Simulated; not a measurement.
A nudged elastic band was laid between two geometries of BClH2 + FH (6 atoms, charge 0, multiplicity 1).

Level of theory: RKS PBE-D4/def2-SVP.

* movable images: 7
* climbing image: yes
* spring: 5.0 eV/Å²
* optimiser: quadratic models (default)
* start path: through a guess of the saddle point
* force threshold: 0.05 eV/Å
* iteration limit: 60
* end points: relaxed

Initial state:

```xyz
6
Properties=species:S:1:pos:R:3
B -0.035 0.127 0.019
H -0.072 0.486 1.185
H 1.007 0.015 -0.584
Cl -1.532 0.284 -0.902
F -0.096 -1.839 0.726
H -0.176 -1.455 1.583
```

Final state:

```xyz
6
Properties=species:S:1:pos:R:3
B -0.032 -0.571 -0.636
H -0.319 0.212 2.271
H 1.061 -0.053 -0.692
Cl -1.487 0.351 -0.974
F -0.145 -1.854 -0.329
H 0.018 -0.468 2.387
```

Which bonds break or form, and what moves?

Bonds broken: B1–H2, F5–H6. Bonds formed: B1–F5, H2–H6. BClH2 + FH becomes BClFH + H2.

What energy profile does the band end with?

The forces met the threshold. The highest image is number 2 of 0 to 8, 6.3 kcal/mol above the first end and 38.4 kcal/mol above the last; the last end lies 32.0 kcal/mol below the first. A vibrational analysis at the climbing image gives one clearly imaginary mode, 907i cm⁻¹: a first-order saddle point. The orbitals stay closed-shell, which can raise the energy where a bond breaks towards radicals; this wasn't checked here.

| image | path coordinate (Å) | energy (kcal/mol) | B1–H2 (Å) | F5–H6 (Å) | B1–F5 (Å) |
| --- | --- | --- | --- | --- | --- |
| 0 | 0.00 | 0.0 | 1.22 | 0.94 | 2.09 |
| 1 | 0.41 | 1.4 | 1.24 | 0.97 | 1.95 |
| 2 | 0.81 | 6.3 | 1.33 | 1.15 | 1.66 |
| 3 | 1.17 | -5.7 | 1.50 | 1.49 | 1.46 |
| 4 | 1.53 | -21.2 | 1.79 | 1.86 | 1.36 |
| 5 | 1.89 | -28.1 | 2.12 | 2.20 | 1.33 |
| 6 | 2.25 | -30.9 | 2.44 | 2.52 | 1.33 |
| 7 | 2.60 | -31.8 | 2.73 | 2.83 | 1.32 |
| 8 | 2.96 | -32.0 | 3.02 | 3.05 | 1.32 |

What is the geometry of the highest image?


```xyz
6
Properties=species:S:1:pos:R:3
B -0.057 -0.196 0.043
H -0.085 0.209 1.305
H 1.025 0.000 -0.458
Cl -1.542 0.248 -0.814
F -0.123 -1.755 0.600
H -0.123 -0.888 1.349
```

What are the harmonic wavenumbers there?

907i, 274, 634, 744, 784, 982, 1025, 1123, 1380, 1939, 2198, 2617 cm⁻¹.

The band took 41 iterations and about 4 core-minutes.

Run time: 4.1 min on 1 thread of Arm Neoverse V2 (shared host), peak memory 0.1 GiB.
